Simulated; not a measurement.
in.yaml

```yaml
crystal:
  periodic: [false, false, false]
  atoms:
    - {symbol: Si, position_ang: [0.000000, 0.002226, 0.578913]}
    - {symbol: B, position_ang: [0.000000, 0.009535, -1.431686]}
    - {symbol: H, position_ang: [0.000000, 1.346599, 1.215161]}
    - {symbol: H, position_ang: [1.202159, -0.741487, 1.057205]}
    - {symbol: H, position_ang: [-1.202159, -0.741487, 1.057205]}
    - {symbol: H, position_ang: [0.000000, 1.007209, -2.089573]}
    - {symbol: H, position_ang: [0.000000, -1.035128, -2.014932]}
basis:
  gaussian: {orbitals: 6-31G, point_charges: [{charge: -0.50, position_ang: [4.966, -0.906, -0.879]}]}
total_charge: 1
magnetization: {spin_polarized: true, initial_magnetization: 1}
correlation: {method: ccsd_t, electrons: outside_noble_gas}
```

```sh
$ dft run in.yaml --threads 1 --pin off --events-out ev --progress --plain --max-ram 2393MiB
```

Output:

```
426 factors; integrals over basis functions are off by at most 2.5e-4 eV
mean field evaluation 1: about -8600.2003 eV, gradient 7.9e0 eV
mean field evaluation 2: about -8600.1984 eV, gradient 7.9e0 eV
mean field evaluation 4: about -8600.9487 eV, gradient 6.1e-1 eV
mean field evaluation 8: about -8600.9588 eV, gradient 6.6e-3 eV
mean field evaluation 16: about -8600.9586 eV, gradient 2.9e-1 eV
mean field evaluation 32: about -8600.9588 eV, gradient 1.2e-5 eV
mean field evaluation 64: about -8599.6474 eV, gradient 1.4e-1 eV
mean field evaluation 96: about -8599.4770 eV, gradient 4.8e-2 eV
mean field evaluation 128: about -8599.1570 eV, gradient 2.5e-1 eV
mean field -8600.95876713 eV, -316.0794047529 hartree, gradient 1.9e-6 eV, S^2 0.754287; 6 other end points of the search recorded, 0 dependent functions left out
determinant -8600.95876713 eV, -316.0794047529 hartree, with singles and doubles -8604.57385153 eV, -316.2122566541 hartree
determinant -8599.65442912 eV, -316.0314712151 hartree, with singles and doubles -8603.38742356 eV, -316.1686562306 hartree
determinant -8599.47698885 eV, -316.0249504055 hartree, with singles and doubles -8603.07478430 eV, -316.1571669495 hartree
6 core orbitals not correlated: weight in the atoms' cores, before any rotation towards them, 1.000 or more for the frozen orbitals, at most 0.000 for the correlated occupied ones
reference -8600.95876713 eV, -316.0794047529 hartree; 6, 5 occupied and 20, 21 virtual orbitals, 426 factors
second order -2.64764905 eV of doubles, -0.00000000 eV of singles
cycle   1  -3.61493391 eV  change    1.5e-4 eV  update   5.3e-4
cycle   2  -3.61481880 eV  change    1.2e-4 eV  update   4.4e-4
cycle   3  -3.61478938 eV  change    2.9e-5 eV  update   3.2e-4
cycle   4  -3.61489070 eV  change   -1.0e-4 eV  update   2.2e-4
cycle   5  -3.61495445 eV  change   -6.4e-5 eV  update   8.8e-5
cycle   6  -3.61493250 eV  change    2.2e-5 eV  update   4.5e-5
cycle   7  -3.61489060 eV  change    4.2e-5 eV  update   2.7e-5
cycle   8  -3.61487360 eV  change    1.7e-5 eV  update   1.9e-5
cycle   9  -3.61488745 eV  change   -1.4e-5 eV  update   1.1e-5
cycle  10  -3.61489704 eV  change   -9.6e-6 eV  update   4.5e-6
perturbative correction -0.06170649 eV, -0.0022676716 hartree
Total energy: -8604.63537066 eV, -316.2145174404 hartree
```

Ran on 1 thread of Arm Neoverse V1, shared host: 1.1 s wall, 0.19 GiB peak host memory.
